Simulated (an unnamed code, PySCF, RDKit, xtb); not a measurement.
# Solving AlNH3O, step by step

Task: start from the formula AlNH3O (odd number of electrons), draw up candidate structures, narrow them down in stages, and characterise the one that lies lowest at 298.15 K.

Plan: many cheap relaxations first (GFN2-xTB), then density-functional screening, relaxation at PBE0-D3(BJ)/pcseg-1, vibrations and a final energy. The numbers are computed, not measured.

6 further runs of the same task are left out: 6 set aside as unsound or not needed.

## 1. Drawing up candidates

A program enumerates the bonding patterns with one Lewis structure each (two rings at most, one unusual centre or charged pair), with their diastereomers. O–O, O–halogen and N–halogen bonds and N–N–N chains are not drawn. That gives 11 candidates.

| label | SMILES | spin |
| --- | --- | --- |
| c217 | O[NH][AlH] | doublet |
| c315 | [NH2][AlH][O] | doublet |
| c348 | [NH2][Al][OH] | doublet |
| c598 | [NH][AlH][OH] | doublet |
| c633 | [NH][O][AlH2] | doublet |
| c701 | [N]1[OH+][AlH2-]1 | doublet |
| c797 | O[N][AlH2] | doublet |
| c808 | [O][NH][AlH2] | doublet |
| c906 | [N]=[O+][AlH3-] | doublet |
| c914 | [O-][NH2+][AlH] | doublet |
| c945 | N[O][AlH] | doublet |

Candidates are built by distance geometry, with a force field where one applies, in up to four conformers (letters a to d). 10 starts with atoms placed at random are added, to find patterns that the rules miss.

## 2. Search with GFN2-xTB

All 32 starts are relaxed the same way. One of them, c573 (atoms placed at random), in full:

Input file start.xyz:

```xyz
6
c573
Al     0.332800     0.682120    -0.150480
N     -1.719920    -0.643400    -1.073110
O     -1.801780     0.301060     1.106040
H      0.637650    -0.922660    -1.386340
H      0.996490    -0.460810     1.555230
H     -0.718010    -1.194950    -1.564850
```

On the command line:

```sh
$ xtb start.xyz --gfn 2 --opt --uhf 1
```

The program printed (excerpt; [...] marks lines left out):

```text
* xtb version 6.7.1
[...]
          :  # basis functions                  21          :
[...]
          :  # electrons                        17          :
[...]
          :  Hamiltonian                  GFN2-xTB          :
[...]
          :  net charge                          0          :
          :  unpaired electrons                  1          :
[...]
   *** convergence criteria satisfied after 28 iterations ***
[...]
   *** GEOMETRY OPTIMIZATION CONVERGED AFTER 30 ITERATIONS ***
[...]
   *** convergence criteria satisfied after 3 iterations ***
[...]
         ::                     SUMMARY                     ::
         :::::::::::::::::::::::::::::::::::::::::::::::::::::
         :: total energy              -9.521119253302 Eh    ::
         :: gradient norm              0.000968950768 Eh/a0 ::
         :: HOMO-LUMO gap              3.428193723075 eV    ::
         ::.................................................::
         :: SCC energy                -9.572146790618 Eh    ::
         :: -> isotropic ES            0.036959319753 Eh    ::
         :: -> anisotropic ES          0.004418098974 Eh    ::
         :: -> anisotropic XC          0.002998564950 Eh    ::
         :: -> dispersion             -0.001997413253 Eh    ::
         :: repulsion energy           0.051027537315 Eh    ::
         :: add. restraining           0.000000000000 Eh    ::
         :: total charge               0.000000000000 e     ::
         :::::::::::::::::::::::::::::::::::::::::::::::::::::
[...]
         9        1.0000           -0.3717951             -10.1171 (HOMO)
        10                         -0.2458113              -6.6889 (LUMO)
[...]
          | TOTAL ENERGY               -9.521119253302 Eh   |
          | GRADIENT NORM               0.000968950768 Eh/α |
          | HOMO-LUMO GAP               3.428193723075 eV   |
           -------------------------------------------------
[...]
```

## 3. Distinct minima at GFN2-xTB

32 of the 32 relaxations converged; 15 ended on a minimum already found. 17 distinct structures remain:

| label | start | SMILES after | spin | energy (kcal/mol) | note |
| --- | --- | --- | --- | --- | --- |
| c348a | drawn | [NH2][Al][OH] | doublet | 0.0 |  |
| c348b | drawn | [NH2][Al][OH] | doublet | 0.4 |  |
| c598b | drawn and random | [NH][AlH][OH] | doublet | 19.3 |  |
| c087 | random | [NH][AlH][OH] | doublet | 19.7 |  |
| c315a | drawn and random | [NH2][AlH][O] ‡ | doublet | 28.8 |  |
| c633a | drawn and random | [NH]1[O][AlH2]1 ‡ | doublet | 52.7 | bonds changed |
| c945a | drawn | N[O][AlH] | doublet | 56.8 |  |
| c573 | random | [NH][O][AlH2] | doublet | 58.2 |  |
| c914b | drawn | [NH2]1[O][AlH]<-1 | doublet | 66.1 | bonds changed |
| c945b | drawn | [NH2]1[O][AlH]<-1 | doublet | 67.6 | bonds changed |
| c907 | random | [H][H].[N][Al][OH] ‡ | doublet | 74.3 | fell apart |
| c797a | drawn | O[N][AlH2] | doublet | 79.9 |  |
| c701a | drawn and random | [N]1[OH+][AlH2-]1 | doublet | 83.1 |  |
| c217b | drawn | [NH]1[OH]->[AlH]1 | doublet | 83.5 | bonds changed |
| c908 | random | [NH]1[OH]->[AlH]1 | doublet | 83.9 |  |
| c797b | drawn | O[N][AlH2] | doublet | 87.1 |  |
| c906a | drawn | [N]=[O+][AlH3-] | doublet | 93.1 |  |

‡ marks the bonded skeleton alone, with all bonds drawn single: no Lewis structure was assigned that passes a check against the bond lengths.

GFN2-xTB has no spin polarisation, so it can't rank spin states and is rough for open shells.

## 4. Single points on the low minima

A choice of the minima (the low ones first, few conformers of a pattern, up to a cap) and the lowest that fell apart get a single point at r2SCAN-D4/def2-SVP on the tight-binding geometry, and one at HF/STO-3G for comparison. The first, c348a:

Input file input.yaml:

```yaml
basis:
  gaussian:
    orbitals: def2-SVP
crystal:
  periodic: [false, false, false]
  atoms:
    - {symbol: Al, position_ang: [-1.766649, 0.276350, -2.860531]}
    - {symbol: N, position_ang: [-1.483663, -0.159763, -1.135342]}
    - {symbol: O, position_ang: [-2.930169, 1.051441, -3.749480]}
    - {symbol: H, position_ang: [-0.643672, -0.601246, -0.785508]}
    - {symbol: H, position_ang: [-2.103729, 0.010322, -0.353331]}
    - {symbol: H, position_ang: [-3.625235, 1.505867, -4.210561]}
magnetization:
  spin_polarized: true
  initial_magnetization: 1
hamiltonian:
  xc: r2scan
  dispersion: d4
scf:
  lower_state_search: off
output: {orbitals: {seedname: orbitals}}
```

On the command line:

```sh
$ dft run input.yaml --threads 1 --pin off --max-ram 2610MiB --events-out events.jsonl --progress --plain --runs-dir runs
```

The program printed (excerpt; [...] marks lines left out):

```text
Warning: RAYON_NUM_THREADS=1 ignored (pool sized by the plan → 1); use --threads N
Functional definition: r2SCAN
  name "r2SCAN"
[...]
682 factors; their error is unknown
[...]
mean field -10176.30037886 eV, -373.9721411790 hartree, gradient 6.1e-6 eV, S^2 0.753978; 0 other end points of the search recorded, 0 dependent functions left out
reference -10176.30039321 eV, -373.9721417063 hartree; 16, 15 occupied and 45, 46 virtual orbitals, 682 factors
Total energy: -10176.31890298 eV, -373.9728219278 hartree
Checks for a lower state left out: stability, starts, cluster_reference, orbital_swaps, neighbouring_geometries, increment
```

It took 0.98 s on 1 thread of Intel Xeon 6975P-C (Granite Rapids), shared host.

Relative energies in kcal/mol, each column from its lowest structure that stays in one piece:

| label | SMILES | spin | GFN2-xTB | HF/STO-3G | r2SCAN-D4/def2-SVP |
| --- | --- | --- | --- | --- | --- |
| c348a | [NH2][Al][OH] | doublet | 0.0 | 20.1 | 0.0 |
| c348b | [NH2][Al][OH] | doublet | 0.4 | 35.9 | 9.2 |
| c598b | [NH][AlH][OH] | doublet | 19.3 | 9.9 | 34.4 |
| c087 | [NH][AlH][OH] | doublet | 19.7 | 8.7 | 35.5 |
| c315a | [NH2][AlH][O] ‡ | doublet | 28.8 | 0.0 | 54.9 |
| c907 | [H][H].[N][Al][OH] ‡ | doublet | 74.3 | 107.5 | 102.2 |

‡ marks the bonded skeleton alone, with all bonds drawn single: no Lewis structure was assigned that passes a check against the bond lengths.

## 5. A second chance for lost patterns

Some ordinary bonding patterns rearranged or fell apart under GFN2-xTB. Their starts are relaxed at r2SCAN-D4/def2-SVP instead (label ending in r). The first, c217ar:

Input file input.yaml:

```yaml
crystal:
  periodic: [false, false, false]
  atoms:
    - {symbol: Al, position_ang: [-3.606272, 0.420414, -1.821375]}
    - {symbol: N, position_ang: [-1.649502, 0.193226, -1.623167]}
    - {symbol: O, position_ang: [-1.217837, -0.061542, -2.896862]}
    - {symbol: H, position_ang: [-0.401503, 0.544640, -2.977417]}
    - {symbol: H, position_ang: [-1.547404, -0.669518, -1.072467]}
    - {symbol: H, position_ang: [-4.123399, 1.610837, -2.628606]}
basis:
  gaussian:
    orbitals: def2-SVP
magnetization:
  spin_polarized: true
  initial_magnetization: 1
hamiltonian:
  xc: {name: r2SCAN}
  dispersion: d4
relax:
  f_tol: 0.01
output: {orbitals: {seedname: orbitals}}
```

On the command line:

```sh
$ dft run input.yaml --threads 1 --pin off --max-ram 2610MiB --events-out events.jsonl --progress --plain --runs-dir runs
```

The program printed (excerpt; [...] marks lines left out):

```text
Warning: RAYON_NUM_THREADS=1 ignored (pool sized by the plan → 1); use --threads N
[...]
[... 2 set-up lines as earlier in the session ...]
[...]
682 factors; their error is unknown
[...]
mean field -10172.18168789 eV, -373.8207820776 hartree, gradient 7.1e-5 eV, S^2 0.753508; 0 other end points of the search recorded, 0 dependent functions left out
[...]
reference -10172.18170160 eV, -373.8207825816 hartree; 16, 15 occupied and 45, 46 virtual orbitals, 682 factors
[...]
Atom 1 at    -1.874169    -0.061764    -1.713020 Å, force     0.005935    -0.004909     0.002586 eV/Å
Atom 2 at    -1.163979    -0.057645    -2.946196 Å, force    -0.003741    -0.003062     0.001967 eV/Å
Atom 3 at    -0.567753     0.703626    -2.877553 Å, force     0.003823     0.002855     0.000056 eV/Å
Atom 4 at    -1.403663    -0.698894    -1.069591 Å, force    -0.002567     0.004040    -0.004925 eV/Å
Atom 5 at    -4.006328     1.523100    -2.827476 Å, force    -0.000511    -0.000059    -0.000166 eV/Å
Dipole moment:     0.225018     0.059637     0.279150 e Å
```

Wall time 24 s (1 thread of Intel Xeon 6975P-C (Granite Rapids), shared host).

Energies at r2SCAN-D4/def2-SVP after that relaxation, from the lowest structure of the screen (which was not relaxed at this level):

| label | SMILES | spin | energy (kcal/mol) |
| --- | --- | --- | --- |
| c217ar | O[NH][AlH] | doublet | 80.6 |
| c808ar | [O][NH][AlH2] | doublet | 69.9 |

[end of part 1 of 3]
